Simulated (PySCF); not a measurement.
**triplet MgO: levels of theory compared**

Aim: a comparison of 6 runs (U-revPBE/aug-cc-pVTZ, UB3LYP/aug-cc-pVTZ, UBHLYP/aug-cc-pVTZ, UPBE0/aug-cc-pVTZ, USVWN5/aug-cc-pVTZ, UCCSD(T)/aug-cc-pVTZ) of triplet MgO. The job is set up through a Python script.

Program for the calculation: PySCF 2.14.0.

1 further run of the same task is left out (set aside as unsound or not needed).

**1. The structure to begin with**

MgO: 2 atoms, total charge 0, spin state triplet. SMILES of the parent species: `[O]=[Mg]`. The shape comes from GFN2-xTB, which is rough for such elements, and wasn't checked as a minimum. That shape belongs to the parent species and isn't relaxed for this state.

Bond lengths: O1–Mg2 1.642 Å.

**2. The energy at U-revPBE/aug-cc-pVTZ (run 1)**

Input file input.py:

```python
from pyscf import gto, dft

mol = gto.M(
    atom='''
O        0.000000       0.000000       0.000000
Mg       0.000000       0.000000       1.641970
''',
    verbose=4,
    charge=0,
    basis='aug-cc-pvtz',
    max_memory=1860,
    spin=2,
)

calc0 = dft.UKS(mol, xc='revpbe')
calc0.grids.level = 5
calc0.conv_tol = 1e-10
calc0.kernel()
if not calc0.converged:
    calc0 = calc0.newton().run(calc0.mo_coeff, calc0.mo_occ)

e_tot = calc0.e_tot
print('E = %.10f Eh' % e_tot)
```

Started as:

```sh
OMP_NUM_THREADS=1 python input.py
```

Log:

```text
PySCF version 2.14.0

[INPUT] num. atoms = 2
[INPUT] num. electrons = 20
[INPUT] charge = 0
[INPUT] spin (= nelec alpha-beta = 2S) = 2
[INPUT] symmetry False subgroup None
[INPUT] Mole.unit = angstrom
[INPUT] Symbol           X                Y                Z      unit          X                Y                Z       unit  Magmom
[INPUT]  1 O      0.000000000000   0.000000000000   0.000000000000 AA    0.000000000000   0.000000000000   0.000000000000 Bohr   0.0
[INPUT]  2 Mg     0.000000000000   0.000000000000   1.641970000000 AA    0.000000000000   0.000000000000   3.102873604752 Bohr   0.0

nuclear repulsion = 30.9390623752687
number of shells = 26
number of NR pGTOs = 136
number of NR cGTOs = 96
basis = aug-cc-pvtz
ecp = {}

[... 35 lines left out ...]
[... the frontier-level lines of each cycle are left out ...]
[... 1 line left out ...]
[... 9 lines left out ...]
[... 5 lines left out ...]
[... 5 lines left out ...]
[... 5 lines left out ...]
[... 5 lines left out ...]
[... 5 lines left out ...]
[... 5 lines left out ...]
[... 5 lines left out ...]

cycle= 10 E= -275.162021943913  delta_E= -1.49e-10  |g|= 6.01e-06  |ddm|= 2.61e-05


cycle= 11 E= -275.162021944013  delta_E= -1e-10  |g|= 5.77e-06  |ddm|= 2.04e-05


cycle= 12 E= -275.16202194412  delta_E= -1.07e-10  |g|= 5.76e-06  |ddm|= 2.2e-05


cycle= 13 E= -275.162021944168  delta_E= -4.8e-11  |g|= 5.76e-06  |ddm|= 1e-05


Extra cycle  E= -275.162021944266  delta_E= -9.83e-11  |g|= 5.76e-06  |ddm|= 2.05e-05
converged SCF energy = -275.162021944266  <S^2> = 2.0026132  2S+1 = 3.0017416
E = -275.1620219443 Eh
```

Run time: 14 s. Hardware: 1 thread of Arm Neoverse V1, shared host; peak memory 0.45 GiB.

**3. The energy at UB3LYP/aug-cc-pVTZ (run 2)**

Input file calc.py:

```python
from pyscf import gto, dft

system = gto.M(
    atom='O 0.000000 0.000000 0.000000; Mg 0.000000 0.000000 1.641970',
    basis='aug-cc-pvtz',
    charge=0,
    verbose=3,
    max_memory=1860,
    spin=2,
)

calc0 = dft.UKS(system)
calc0.xc = 'b3lyp'
calc0.conv_tol = 1e-10
calc0.grids.level = 5
calc0.kernel()
if not calc0.converged:
    calc0 = calc0.newton().run(calc0.mo_coeff, calc0.mo_occ)

energy = calc0.e_tot
print('E = %.10f Eh' % energy)
```

Started as:

```sh
OMP_NUM_THREADS=1 python calc.py
```

Log:

```text
WARN: HOMO -0.154555503739942 >= LUMO -0.432591643822314

converged SCF energy = -275.25520008451  <S^2> = 2.0033776  2S+1 = 3.0022509
E = -275.2552000845 Eh
```

Run time: 11 s. Hardware: 1 thread of Arm Neoverse V1, shared host; peak memory 0.45 GiB.

Runs 3 to 5 aren't shown in full; the table further down has their settings and results.

**4. A single-point energy at UCCSD(T)/aug-cc-pVTZ (run 6)**

Input file input.py:

```python
from pyscf import gto, cc

mol = gto.M(
    atom=[
    ('O', (0.000000, 0.000000, 0.000000)),
    ('Mg', (0.000000, 0.000000, 1.641970)),
],
    verbose=4,
    max_memory=1860,
    spin=2,
    basis='aug-cc-pvtz',
)

myscf = mol.UHF()
myscf.conv_tol = 1e-10
myscf.kernel()
if not myscf.converged:
    myscf = myscf.newton().run(myscf.mo_coeff, myscf.mo_occ)

mycc = cc.CCSD(myscf, frozen=2)
mycc.kernel()
e_t = mycc.ccsd_t()
etot = mycc.e_tot + e_t
print('E(%s) = %.9f' % ('CCSD(T)', etot))
```

Started as:

```sh
OMP_NUM_THREADS=1 python input.py
```

Log:

```text
PySCF version 2.14.0

[INPUT] num. atoms = 2
[INPUT] num. electrons = 20
[INPUT] charge = 0
[INPUT] spin (= nelec alpha-beta = 2S) = 2
[INPUT] symmetry False subgroup None
[INPUT] Mole.unit = angstrom
[INPUT] Symbol           X                Y                Z      unit          X                Y                Z       unit  Magmom
[INPUT]  1 O      0.000000000000   0.000000000000   0.000000000000 AA    0.000000000000   0.000000000000   0.000000000000 Bohr   0.0
[INPUT]  2 Mg     0.000000000000   0.000000000000   1.641970000000 AA    0.000000000000   0.000000000000   3.102873604752 Bohr   0.0

nuclear repulsion = 30.9390623752687
number of shells = 26
number of NR pGTOs = 136
number of NR cGTOs = 96
basis = aug-cc-pvtz
ecp = {}

[... 19 lines left out ...]
WARN: beta  nocc = 9  HOMO -0.474179864715713 >= LUMO -0.474179864715698
[... 1 line left out ...]
WARN: HOMO -0.166388822596101 >= LUMO -0.474179864715698
[... 50 lines left out ...]
converged SCF energy = -274.454920237866  <S^2> = 2.0069517  2S+1 = 3.0046309
[... 12 lines left out ...]
Init t2, MP2 energy = -0.234109514289332
[... 17 lines left out ...]
UCCSD converged
[... 2 lines left out ...]
E(CCSD(T)) = -274.709870953
```

It took 3.9 min on 1 thread of Arm Neoverse V1, shared host; peak memory 3.5 GiB.

**5. All runs side by side**

| run | level | integration grid | frozen core orbitals | energy (Eh) | dipole moment (D) of the reference | HOMO energy (eV) | ⟨S²⟩ | wall time |
| --- | --- | --- | --- | --- | --- | --- | --- | --- |
| 1 | U-revPBE/aug-cc-pVTZ | 5 | – | -275.162022 | 2.16 | -4.53 | 2.003 | 14 s |
| 2 | UB3LYP/aug-cc-pVTZ | 5 | – | -275.255200 | 2.43 | -5.20 | 2.003 | 11 s |
| 3 | UBHLYP/aug-cc-pVTZ | 5 | – | -275.208403 | 2.51 | -6.06 | 2.005 | 15 s |
| 4 | UPBE0/aug-cc-pVTZ | 5 | – | -275.048095 | 2.33 | -5.40 | 2.003 | 14 s |
| 5 | USVWN5/aug-cc-pVTZ | 5 | – | -273.743695 | 2.36 | -4.61 | 2.002 | 9 s |
| 6 | UCCSD(T)/aug-cc-pVTZ | – | 2 | -274.709871 | 2.35 | -7.48 | 2.007 | 3.9 min |

**6. Outcome**

```
                                                         quantity          value
                                              run 6: total energy  -274.70987 Eh
                      run 6: dipole moment (Hartree–Fock density)         2.35 D
run 6: HOMO energy (Hartree–Fock orbitals) (highest over α and β)       -7.48 eV
 run 6: LUMO energy (Hartree–Fock orbitals) (lowest over α and β)       -0.03 eV
               run 6: correlation energy (2 core orbitals frozen)     -255.0 mEh
                                            run 6: (T) correction      -7.98 mEh
                         run 6: ⟨S²⟩ of the reference determinant          2.007
                                             run 6: T1 diagnostic          0.013
```

**Reading.** Over runs 1, 2, 3, 4, 5 the dipole moment (its size) runs from 2.16 D (U-revPBE/aug-cc-pVTZ) to 2.51 D (UBHLYP/aug-cc-pVTZ). Totals of different functionals can't be ranked against each other. All runs together took 4.9 min, the longest 3.9 min.
